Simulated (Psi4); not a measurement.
# CH5B (BH2Me) at BP86/def2-TZVPD (sweep point 7)

Aim: the vertical electron affinity of CH5B (BH2Me) at BP86/def2-TZVPD (sweep point 7), from 2 runs. 

The results are computed with Psi4 1.11.

4 further runs of the same task are left out: 4 set aside as unsound or not needed.

**1. The structure to begin with**

CH5B: 7 atoms, total charge 0, spin state singlet. SMILES: `[H]B([H])C`. The coordinates come from a GFN2-xTB relaxation.

Bond lengths: B1–C4 1.565 Å, B1–H2 1.170 Å, B1–H3 1.170 Å, C4–H5 1.093 Å, C4–H6 1.087 Å, C4–H7 1.088 Å. Angles: B1–C4–H5 107.0°, B1–C4–H6 114.5°, B1–C4–H7 113.9°, H2–B1–C4 120.0°, H3–B1–C4 120.6°, H5–C4–H6 106.4°, H5–C4–H7 105.8°, H6–C4–H7 108.6°, H2–B1–H3 119.4°.

**2. The energy at BP86/def2-TZVPD (sweep point 7)**

Input file calc.dat:

```
memory 1600 MB

molecule {
  B      0.444840     0.781100     0.006260
  H      1.614940     0.782320     0.008990
  H     -0.129680     1.798100    -0.061390
  C     -0.337160    -0.573970     0.039720
  H     -0.405600    -0.929380    -0.991140
  H     -1.358290    -0.496260     0.405500
  H      0.170950    -1.361910     0.592050
  symmetry c1
}

set {
  basis                def2-TZVPD
  puream               true
  scf_type             pk
  dft_radial_points    99
  dft_spherical_points 590
  d_convergence        1e-10
  e_convergence        1e-10
}

energy('bp86')
print_variables()
```

Command:

```
$ psi4 -n 1 calc.dat calc.out
```

calc.out:

```text
[...]
  Running in c1 symmetry.
[...]
  Nuclear repulsion =   31.931012594416508
[...]
  Multiplicity = 1
[...]
  Nalpha       = 8
  Nbeta        = 8
[...]
    Number of basis functions: 119
[...]
   @RKS iter   1:   -65.54535002095481   -2.27292e-01   7.47665e-03 ADIIS/DIIS
[...]
   @RKS iter  13:   -65.95344456537156    4.26326e-14   6.48050e-11 DIIS
[...]
    Orbital Energies [Eh]
    ---------------------
    Doubly Occupied:
       1A     -9.874630     2A     -6.515956     3A     -0.640314
       4A     -0.438830     5A     -0.374241     6A     -0.365389
       7A     -0.297443     8A     -0.286340
[...]
  @RKS Final Energy:   -65.95344456537156
   => Energetics <=
    Nuclear Repulsion Energy =             31.9310125944165080
    One-Electron Energy =                -150.0288901202350758
    Two-Electron Energy =                  63.4865228331665818
    DFT Exchange-Correlation Energy =     -11.3420898727195656
    Empirical Dispersion Energy =           0.0000000000000000
    VV10 Nonlocal Energy =                  0.0000000000000000
    Total Energy =                        -65.9534445653715551
[...]
 Multipole Moments:
 ------------------------------------------------------------------------------------
     Multipole            Electronic (a.u.)      Nuclear  (a.u.)        Total (a.u.)
 ------------------------------------------------------------------------------------
 L = 1.  Multiply by 2.5417464519 to convert [e a0] to [Debye]
 Dipole X            :          0.5037763           -0.6240675           -0.1202912
 Dipole Y            :          0.9135133           -1.1391485           -0.2256351
 Dipole Z            :          0.0884082           -0.1155367           -0.0271285
 Magnitude           :                                                    0.2571325
[...]
```

Wall time 35 s (1 thread of Intel Xeon Platinum 8259CL at 2.50GHz (Skylake/Cascade Lake), shared host); peak memory 0.73 GiB.

**3. The doublet anion**

Input file input.inp:

```
memory 1600 MB

molecule {
  -1 2
  B      0.444840     0.781100     0.006260
  H      1.614940     0.782320     0.008990
  H     -0.129680     1.798100    -0.061390
  C     -0.337160    -0.573970     0.039720
  H     -0.405600    -0.929380    -0.991140
  H     -1.358290    -0.496260     0.405500
  H      0.170950    -1.361910     0.592050
  units angstrom
  symmetry c1
}

set globals {
  basis                def2-TZVPD
  reference            uks
  puream               true
  scf_type             pk
  dft_radial_points    99
  dft_spherical_points 590
  d_convergence        1e-10
  e_convergence        1e-10
  maxiter              150
}

energy('bp86')
```

Command:

```
$ psi4 input.inp input.out -n 1
```

input.out:

```text
[...]
  Running in c1 symmetry.
[...]
  Nuclear repulsion =   31.931012594416508
[...]
  Multiplicity = 2
[...]
  Nalpha       = 9
  Nbeta        = 8
[...]
    Number of basis functions: 119
[...]
   @UKS iter   1:   -65.25956708697466    5.84912e-02   8.92666e-03 ADIIS/DIIS
[...]
   @UKS iter  21:   -65.93651624278959    3.12639e-13   1.16330e-11 DIIS
[...]
   @S^2 Observed:                7.527026194E-01
[...]
    Orbital Energies [Eh]
    ---------------------
    Alpha Occupied:
       1A     -9.669679     2A     -6.240186     3A     -0.430580
       4A     -0.206412     5A     -0.168070     6A     -0.159765
       7A     -0.070141     8A     -0.054762     9A      0.114329
    Alpha Virtual:
      10A      0.129235    11A      0.153716    12A      0.205046
      13A      0.207718    14A      0.224331    15A      0.230366
      16A      0.234192    17A      0.240972    18A      0.269155
      19A      0.279269    20A      0.293910    21A      0.296448
      22A      0.307699    23A      0.329640    24A      0.331376
      25A      0.348660    26A      0.388693    27A      0.393731
[...]
  @UKS Final Energy:   -65.93651624278959
   => Energetics <=
    Nuclear Repulsion Energy =             31.9310125944165080
    One-Electron Energy =                -153.5980024078595534
    Two-Electron Energy =                  67.2669767189458412
    DFT Exchange-Correlation Energy =     -11.5365031482923772
    Empirical Dispersion Energy =           0.0000000000000000
    VV10 Nonlocal Energy =                  0.0000000000000000
    Total Energy =                        -65.9365162427895939
[...]
 Multipole Moments:
 ------------------------------------------------------------------------------------
     Multipole            Electronic (a.u.)      Nuclear  (a.u.)        Total (a.u.)
 ------------------------------------------------------------------------------------
 L = 1.  Multiply by 2.5417464519 to convert [e a0] to [Debye]
 Dipole X            :         -0.1561626           -0.6240675           -0.7802301
 Dipole Y            :         -0.2884846           -1.1391485           -1.4276331
 Dipole Z            :         -0.5234259           -0.1155367           -0.6389626
 Magnitude           :                                                    1.7479040
[...]
```

Wall time 76 s (1 thread of Intel Xeon Platinum 8259CL at 2.50GHz (Skylake/Cascade Lake), shared host); peak memory 0.73 GiB.

**4. Outcome**

At BP86/def2-TZVPD (sweep point 7):

| quantity | value |
| --- | --- |
| singlet CH5B: total energy | -65.95344 Eh |
| singlet CH5B: dipole moment | 0.65 D |
| singlet CH5B: HOMO energy | -7.79 eV |
| singlet CH5B: LUMO energy | -2.36 eV |
| singlet CH5B: HOMO–LUMO gap | 5.43 eV |
| doublet anion: total energy | -65.93652 Eh |
| doublet anion: HOMO energy (highest over α and β) | 3.11 eV |
| doublet anion: LUMO energy (lowest over α and β) | 3.52 eV |
| doublet anion: ⟨S²⟩ | 0.753 |
| vertical electron affinity (to the doublet anion) | -0.461 eV |

What this shows: The anion lies 0.46 eV (10.6 kcal/mol) above the neutral: the electron isn't bound at this level, and such a value depends on the basis. The HOMO (doublet anion) lies at positive energy, 3.11 eV, as semi-local functionals often give for anions; only total energies tell whether the electron is bound.
